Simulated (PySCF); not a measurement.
Isomers of C5H5N, mass 79.042 u with the commonest isotopes. Theory: PBE0-D3(BJ)/def2-SVP geometry optimisation, gas phase in PySCF 2.14.0. One conformer each, none proved a minimum here; rigid rotors.

Question: Order these by dipole moment, smallest first.
A. `C1[C@]2(C[C@@H]12)C#N`
B. `[CH:1]#[C:2][CH2:3][CH2:4][C:5]#[N:6]` with C2–C3–C4–C5 180° (4-cyano-1-butyne)
C. `[N:1]#[C:2][CH2:3][C:4]1=[CH:5][CH2:6]1` with C2–C3–C4–C5 0°
D. `c1cccnc1`
E. `[CH:1]#[C:2]/[CH:3]=[CH:4]/[N:5]=[CH2:6]` with C3–C4–N5–C6 180°
F. `[CH2:1]=[N:2][C:3]1=[CH:4][C:5]1=[CH2:6]` with C1–N2–C3–C4 89°

Answer: E (1.52 D), D (2.17 D), F (3.06 D), C (3.20 D), B (3.36 D), A (3.94 D).

Question: Order these by out-of-plane moment Σ m c² = (Ia + Ib − Ic)/2, largest first.
A. `N#C[C@]12C[C@H]1C2`
B. `[CH2:1]=[N:2][C:3]1=[CH:4][C:5]1=[CH2:6]` with C1–N2–C3–C4 89°
C. `c1ccncc1`
D. `CC#C[C@H]1N=C1`
E. `[N:1]#[C:2][CH2:3][C:4]1=[CH:5][CH2:6]1` with C2–C3–C4–C5 0°

Answer: A (14.19 u·Å²), D (13.85 u·Å²), B (6.69 u·Å²), E (3.26 u·Å²), C (0.00 u·Å²).

Question: Order these by rotational constant C, smallest first.
A. `c1ccncc1`
B. `[CH2:1]=[N:2][C:3]1=[CH:4][C:5]1=[CH2:6]` with C1–N2–C3–C4 89°
C. `[CH:1]#[C:2][CH2:3][CH2:4][C:5]#[N:6]` with C2–C3–C4–C5 180°
D. `N#C[C@]12C[C@H]1C2`
E. `CC#C[C@@H]1C=N1`
F. `[N:1]#[C:2][CH2:3][C:4]1=[CH:5][CH2:6]1` with C2–C3–C4–C5 0°

Answer: C (1413 MHz), E (1612 MHz), F (1795 MHz), B (2000 MHz), D (2499 MHz), A (2971 MHz).

```json
{"SMILES": "N#C[C@]12C[C@H]1C2", "point group": "Cs", "Ia (u·Å²)": "56.78", "Ib (u·Å²)": "173.82", "Ic (u·Å²)": "202.23", "κ": "-0.87", "μa (D)": "3.93", "μb (D)": "0.00", "μc (D)": "0.29"}
{"SMILES": "C=NC1=CC1=C", "point group": "C1", "Ia (u·Å²)": "49.89", "Ib (u·Å²)": "216.17", "Ic (u·Å²)": "252.68", "κ": "-0.92", "μa (D)": "2.61", "μb (D)": "1.04", "μc (D)": "1.22"}
{"SMILES": "N#CCC1=CC1", "point group": "Cs", "Ia (u·Å²)": "40.87", "Ib (u·Å²)": "247.14", "Ic (u·Å²)": "281.48", "κ": "-0.95", "μa (D)": "2.64", "μb (D)": "1.82", "μc (D)": "0.00"}
{"SMILES": "C#CCCC#N", "point group": "Cs", "Ia (u·Å²)": "19.75", "Ib (u·Å²)": "344.31", "Ic (u·Å²)": "357.78", "κ": "-1.00", "μa (D)": "3.25", "μb (D)": "0.84", "μc (D)": "0.00"}
{"SMILES": "c1ccncc1", "point group": "C2v", "Ia (u·Å²)": "83.53", "Ib (u·Å²)": "86.59", "Ic (u·Å²)": "170.12", "κ": "0.86", "μa (D)": "2.17", "μb (D)": "0.00", "μc (D)": "0.00"}
{"SMILES": "C#C/C=C/N=C", "point group": "Cs", "Ia (u·Å²)": "16.88", "Ib (u·Å²)": "339.83", "Ic (u·Å²)": "356.71", "κ": "-1.00", "μa (D)": "0.54", "μb (D)": "1.42", "μc (D)": "0.00"}
{"SMILES": "CC#C[C@@H]1C=N1", "point group": "C1", "Ia (u·Å²)": "28.14", "Ib (u·Å²)": "313.08", "Ic (u·Å²)": "313.51", "κ": "-1.00", "μa (D)": "0.82", "μb (D)": "1.06", "μc (D)": "1.74"}
```

Cost: 7 timed runs behind this (PBE0-D3(BJ)/def2-SVP geometry optimisation; inputs of 11 atoms) took 6.8 to 24 s of wall time each (median 21 s), on one thread of Intel Xeon 6975P-C (where recorded). Some hosts were shared, so the times are rough.
